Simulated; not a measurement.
Molecular dynamics of C2H6NO, charge +1

Input file:

```yaml
crystal:
  periodic: [false, false, false]
  atoms:
    - { symbol: C, position_ang: [0.251352, 1.821737, -0.662084] }
    - { symbol: O, position_ang: [-0.294475, 1.004191, 0.191133] }
    - { symbol: C, position_ang: [0.07594, -0.758106, -0.082383] }
    - { symbol: "N", position_ang: [-0.421006, -1.498181, 0.962125] }
    - { symbol: H, position_ang: [0.054823, 2.927418, -0.548592] }
    - { symbol: H, position_ang: [0.912804, 1.475061, -1.510342] }
    - { symbol: H, position_ang: [-0.464358, -0.873271, -1.053693] }
    - { symbol: H, position_ang: [1.189481, -0.684707, -0.134751] }
    - { symbol: H, position_ang: [0.125587, -1.61669, 1.854106] }
    - { symbol: H, position_ang: [-1.430147, -1.797472, 0.984491] }
total_charge: 1
magnetization:
  spin_polarized: true
basis:
  gaussian: { orbitals: STO-3G }
hamiltonian:
  xc: blyp
  dispersion: d4
md:
  timestep: 0.5
  n_steps: 100
  ensemble: nvt_langevin
  temperature: 300.0
  initial_velocities: maxwell_boltzmann
  seed: 148668
  friction: 0.005
  temperature_schedule:
    - { n_steps: 25, end_temperature: 300.0 }
    - { n_steps: 75, end_temperature: 600.0 }
```

Launched with:

```bash
$ dft run input.yaml --threads 1 --pin off --max-ram 2048MiB --backend cpu --events-out ev --progress --plain --runs-dir out
```

It starts from a relaxed structure.

Output, in part (step lines, the closing report, with atoms numbered from 0):

```
md step     0: t =     0.00 fs  T =   270.0 K (target 300.0 K)  F+E_penalty+E_count = -5625.71932235 eV  E_kin = 0.349002 eV  (26 SCF iters)
[... lines left out ...]
Total energy: -5625.44909700 eV, -206.7314412484 hartree
Atom 0 at     0.040687     1.841399    -0.759580 Å, force    -1.113303     1.564575    -0.441311 eV/Å
Atom 1 at    -0.431939     0.962181     0.071430 Å, force     0.718550    -0.774065     0.158328 eV/Å
Atom 2 at     0.245973    -0.745320     0.076121 Å, force     0.544812     0.609072    -0.093932 eV/Å
Atom 3 at    -0.463318    -1.444288     1.004659 Å, force     1.518172     0.422704     0.426323 eV/Å
Atom 4 at    -0.439778     2.887417    -0.571587 Å, force     0.828853    -0.742151    -0.523639 eV/Å
Atom 5 at     0.707727     1.704295    -1.695798 Å, force    -0.221091    -0.260219     0.981816 eV/Å
Atom 6 at     0.037393    -1.018857    -0.974137 Å, force    -0.119595     0.142040    -0.546600 eV/Å
Atom 7 at     1.315572    -0.515831     0.328542 Å, force    -0.227438    -0.025698    -0.023218 eV/Å
Atom 8 at    -0.089931    -1.665061     1.952694 Å, force     0.020706     0.188955     0.455726 eV/Å
Atom 9 at    -1.324283    -1.884976     0.717951 Å, force    -1.949665    -1.125212    -0.393492 eV/Å
Dipole moment:     0.134028    -0.053958    -0.147621 e Å
```

The steps, from the saved trajectory:

| time (fs) | T (K) | potential energy less start (eV) |
| --- | --- | --- |
| 0.0 | 270 | 0.000 |
| 1.5 | 237 | 0.059 |
| 3.0 | 194 | 0.104 |
| 4.5 | 213 | 0.082 |
| 6.0 | 162 | 0.148 |
| 7.5 | 103 | 0.204 |
| 9.0 | 147 | 0.148 |
| 10.5 | 165 | 0.140 |
| 12.0 | 118 | 0.192 |
| 13.5 | 160 | 0.132 |
| 15.0 | 171 | 0.117 |
| 16.5 | 130 | 0.174 |
| 18.0 | 155 | 0.145 |
| 19.5 | 187 | 0.115 |
| 21.0 | 142 | 0.170 |
| 22.5 | 139 | 0.158 |
| 24.0 | 150 | 0.139 |
| 25.5 | 137 | 0.174 |
| 27.0 | 162 | 0.136 |
| 28.5 | 193 | 0.090 |
| 30.0 | 175 | 0.118 |
| 31.5 | 184 | 0.113 |
| 33.0 | 175 | 0.117 |
| 34.5 | 141 | 0.177 |
| 36.0 | 146 | 0.197 |
| 37.5 | 161 | 0.185 |
| 39.0 | 149 | 0.209 |
| 40.5 | 177 | 0.200 |
| 42.0 | 219 | 0.182 |
| 43.5 | 194 | 0.222 |
| 45.0 | 202 | 0.227 |
| 46.5 | 223 | 0.226 |
| 48.0 | 188 | 0.294 |
| 49.5 | 233 | 0.295 |

The run went to its last step. The schedule's set-point averaged 500 K over the second half and the system 181 K, so it lags behind the ramp. A run of 0.05 ps of so small a system gives no equilibrium averages. Limits of this set-up: minimal basis, the dipole of an ion depends on the origin.

The same pairs are bonded in the first frame and the last. Pairs count as bonded within 1.25 times the sum of covalent radii (0.12 Å more for H–H).

Last frame:

```xyz
10
Properties=species:S:1:pos:R:3
C 0.041 1.841 -0.760
O -0.432 0.962 0.071
C 0.246 -0.745 0.076
N -0.463 -1.444 1.005
H -0.440 2.887 -0.572
H 0.708 1.704 -1.696
H 0.037 -1.019 -0.974
H 1.316 -0.516 0.329
H -0.090 -1.665 1.953
H -1.324 -1.885 0.718
```

Run time: 2.8 min on 1 thread of Arm Neoverse V2 (shared host), peak memory 0.11 GiB.
